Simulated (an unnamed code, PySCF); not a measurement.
Isomers of C3H9N. Gas-phase values, no solvent. One relaxed conformer stands for each flexible species; it need not be the lowest. Strings in code marks are SMILES.

Quantity: electronic energy of isomers of C3H9N relative to `CC(C)N`, in kJ/mol.

Level 1: frozen-core CCSD(T)/cc-pVDZ // PBE0-D3(BJ)/def2-TZVP (unnamed code)
Level 2: PBE0/cc-pVTZ // PBE0-D3(BJ)/def2-TZVP (unnamed code)
Level 3: B3LYP/6-31G* // PBE0-D3(BJ)/def2-TZVP (PySCF)
Level 4: SVWN5/6-31G* // PBE0-D3(BJ)/def2-TZVP (PySCF)

```
species                       level 1  level 2  level 3  level 4
----------------------------  -------  -------  -------  -------
`CCCN`                          10.86     8.24      [?]      [?]
`CCNC` (C–C–N–C torsion 64°)    39.26      [?]    24.90    26.91
`CN(C)C`                         53.1     57.0    33.41    30.18
```

Q: Fill in the missing entries.

A: 
- `CCCN`, level 3: 6.96
- `CCCN`, level 4: 11.24
- `CCNC` (C–C–N–C torsion 64°), level 2: 38.46
